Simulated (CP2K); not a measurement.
# CH5ClSi (SMILES [H][Si]([H])(C)Cl) at PM6

Aim: the energy change on altering one bond length of CH5ClSi at PM6, from 2 runs. 

The calculation is run with CP2K 2026.2.

2 further runs of the same task are left out: 2 set aside as unsound or not needed.

**1. The molecule**

CH5ClSi: 8 atoms, total charge 0, spin state singlet. SMILES: `[H][Si]([H])(C)Cl`. The shape is that of a GFN2-xTB optimisation.

Bond lengths: Si1–C4 1.895 Å, Si1–Cl8 2.021 Å, Si1–H2 1.462 Å, Si1–H3 1.462 Å, C4–H5 1.086 Å, C4–H6 1.087 Å, C4–H7 1.088 Å. Some angles: C4–Si1–Cl8 108.8°, Si1–C4–H5 111.1°, Si1–C4–H6 111.5°, Si1–C4–H7 111.4°, H2–Si1–C4 110.9°, H2–Si1–Cl8 107.7°, H3–Si1–C4 110.8°, H3–Si1–Cl8 107.7°, H5–C4–H6 107.7°, H5–C4–H7 107.6°.

**2. The energy at PM6**

The input, calc.inp:

```
&GLOBAL
   PROJECT_NAME calc
   RUN_TYPE ENERGY
   PRINT_LEVEL MEDIUM
&END

&FORCE_EVAL
   METHOD QUICKSTEP
   &DFT
      # Quickstep
      &QS
         METHOD PM6
         EPS_DEFAULT 1.0E-10
         &SE
            &COULOMB
               CUTOFF [angstrom] 50
               RC_RANGE [angstrom] 0
            &END
            &EXCHANGE
               CUTOFF [angstrom] 50
               RC_RANGE [angstrom] 0
            &END
         &END
      &END
      # no periodic images
      &POISSON
         PERIODIC NONE
         POISSON_SOLVER ANALYTIC
      &END
      &SCF
         SCF_GUESS ATOMIC
         EPS_SCF 1.0E-07
         MAX_SCF 100
         &DIAGONALIZATION
            ALGORITHM STANDARD
         &END
         &MIXING
            METHOD DIRECT_P_MIXING
            ALPHA 0.4
         &END
      &END
      &PRINT
         &MOMENTS
            PERIODIC F
            REFERENCE COM
            MAX_MOMENT 1
         &END
         &MO ON
            ENERGIES T
            OCCUPATION_NUMBERS T
            NDIGITS 6
            &EACH
               QS_SCF 0
            &END
            ADD_LAST NUMERIC
         &END
         &HIRSHFELD OFF
         &END
      &END
   &END
   &SUBSYS
      # box in angstrom
      &CELL
         ABC 11.3 12.1 11.2
         PERIODIC NONE
      &END
      &COORD
         Si     0.468960    -0.673160     0.338110
         H      0.453620    -0.709260     1.799300
         H      1.839750    -0.727340    -0.165900
         C     -0.426760     0.866180    -0.309360
         H      0.029950     1.774000     0.072730
         H     -1.472500     0.872760    -0.012210
         H     -0.396070     0.915440    -1.395600
         Cl    -0.496950    -2.318630    -0.327070
      &END
      &TOPOLOGY
         &CENTER_COORDINATES
         &END
      &END
   &END
&END
```

The run is started by

```sh
$ OMP_NUM_THREADS=1 cp2k.psmp -i calc.inp -o calc.out
```

What it wrote:

```text
CP2K| version string:                                       CP2K version 2026.2
[...]
 GLOBAL| Method name                                                        CP2K
[...]
 GLOBAL| Run type                                                         ENERGY
[...]
                             - Atoms:                                          8
[...]
                             - Spherical basis functions:                     27
[...]
 Number of electrons:                                                         20
[...]
     1 P_Mix/Diag. 0.40E+00    0.0     0.83587746       -15.0350537966 -1.50E+01
[...]
    19 DIIS/Diag.  0.74E-07    0.0     0.00000008       -19.0939854456 -1.56E-13
  *** SCF run converged in    19 steps ***
  Core-core repulsion energy [eV]:                            830.92766261191400
  Core Hamiltonian energy [eV]:                              -815.99166328616980
  Two-electron integral energy [eV]:                        -1069.01953327580577
  Electronic energy [eV]:                                   -1350.50142992407268
  Total energy [eV]:                                         -519.57376731215857
  Atomic reference energy [eV]:                               517.43864675510804
  Heat of formation [kcal/mol]:                               -49.23705363377750
[...]
 SE_DIPOLE| Moment [Debye]         -0.36169709      -1.49245461      -0.23745180
 SE_DIPOLE| Derivative [a.u.]       0.00000000       0.00000000       0.00000000
 ENERGY| Total FORCE_EVAL ( QS ) energy [hartree]            -19.093985445616092
[...]
```

Wall time 0.28 s (1 thread of Arm Neoverse V1, shared host).

**3. The distorted shape at the same level**

The input, calc.inp:

```
&GLOBAL
  PROJECT calc
  RUN_TYPE ENERGY
  PRINT_LEVEL MEDIUM
&END GLOBAL
&FORCE_EVAL
  METHOD Quickstep
  &DFT
    CHARGE 0
    MULTIPLICITY 1
    &QS
      METHOD PM6
      EPS_DEFAULT 1.0E-10
      &SE
        &COULOMB
          CUTOFF [angstrom] 50
          RC_RANGE [angstrom] 0
        &END COULOMB
        &EXCHANGE
          CUTOFF [angstrom] 50
          RC_RANGE [angstrom] 0
        &END EXCHANGE
      &END SE
    &END QS
    # cluster boundary conditions
    &POISSON
      PERIODIC NONE
      POISSON_SOLVER ANALYTIC
    &END POISSON
    # self-consistent field
    &SCF
      SCF_GUESS ATOMIC
      EPS_SCF 1.0E-07
      MAX_SCF 100
      &DIAGONALIZATION
        ALGORITHM STANDARD
      &END DIAGONALIZATION
      &MIXING
        METHOD DIRECT_P_MIXING
        ALPHA 0.4
      &END MIXING
    &END SCF
    &PRINT
      &MOMENTS
        PERIODIC F
        REFERENCE COM
        MAX_MOMENT 1
      &END MOMENTS
      &MO ON
        ENERGIES T
        OCCUPATION_NUMBERS T
        NDIGITS 6
        &EACH
          QS_SCF 0
        &END EACH
        ADD_LAST NUMERIC
      &END MO
      &HIRSHFELD OFF
      &END HIRSHFELD
    &END PRINT
  &END DFT
  # atoms, cell and kinds
  &SUBSYS
    # vacuum box
    &CELL
      ABC [angstrom] 11.3 12.1 12.7
      PERIODIC NONE
    &END CELL
    &COORD
      Si     0.484300    -0.637061    -1.123047
      H      0.453620    -0.709260     1.799300
      H      1.855090    -0.691241    -1.627057
      C     -0.411420     0.902279    -1.770517
      H      0.045290     1.810099    -1.388427
      H     -1.457160     0.908859    -1.473367
      H     -0.380730     0.951539    -2.856757
      Cl    -0.481610    -2.282531    -1.788227
    &END COORD
    &TOPOLOGY
      &CENTER_COORDINATES
      &END CENTER_COORDINATES
    &END TOPOLOGY
  &END SUBSYS
&END FORCE_EVAL
```

The run is started by

```sh
$ OMP_NUM_THREADS=1 cp2k.psmp -i calc.inp -o calc.out
```

What it wrote:

```text
CP2K| version string:                                       CP2K version 2026.2
[...]
 GLOBAL| Method name                                                        CP2K
[...]
 GLOBAL| Run type                                                         ENERGY
[...]
                             - Atoms:                                          8
[...]
                             - Spherical basis functions:                     27
[...]
 Number of electrons:                                                         20
[...]
     1 P_Mix/Diag. 0.40E+00    0.0     0.83420307       -15.1501292006 -1.52E+01
[...]
    22 DIIS/Diag.  0.33E-07    0.0     0.00000009       -18.9072877714  1.78E-14
  *** SCF run converged in    22 steps ***
  Core-core repulsion energy [eV]:                            800.89655354616275
  Core Hamiltonian energy [eV]:                              -808.88687017754592
  Two-electron integral energy [eV]:                        -1013.00629720484960
  Electronic energy [eV]:                                   -1315.39001877997066
  Total energy [eV]:                                         -514.49346523380791
  Atomic reference energy [eV]:                               517.43864675510804
  Heat of formation [kcal/mol]:                                67.91750472665800
[...]
 SE_DIPOLE| Moment [Debye]         -0.43185660      -1.64291929      -0.58666084
 SE_DIPOLE| Derivative [a.u.]       0.00000000       0.00000000       0.00000000
 ENERGY| Total FORCE_EVAL ( QS ) energy [hartree]            -18.907287771395211
[...]
```

Run time: 0.28 s. Hardware: 1 thread of Arm Neoverse V1, shared host.

**4. Summary of results**

Level: PM6.

| quantity | value |
| --- | --- |
| first shape: total energy | -19.09399 Eh |
| first shape: dipole moment | 1.55 D |
| first shape: HOMO energy | -10.79 eV |
| first shape: heat of formation | -49.2 kcal/mol |
| distorted shape: total energy | -18.90729 Eh |
| distorted shape: dipole moment | 1.80 D |
| distorted shape: HOMO energy | -7.53 eV |
| distorted shape: heat of formation | 67.9 kcal/mol |
| energy change with the Si1–H2 bond stretched from 1.462 to 2.923 Å | 5.080 eV |

One bond (distorted shape) is far stretched, which a spin-restricted single reference describes badly. With the Si1–H2 bond stretched from 1.462 to 2.923 Å the energy rises by 5.08 eV (490 kJ/mol). The first shape isn't relaxed at this level, so the change isn't measured from a minimum. A restricted reference can't describe the breaking bond well at this length.
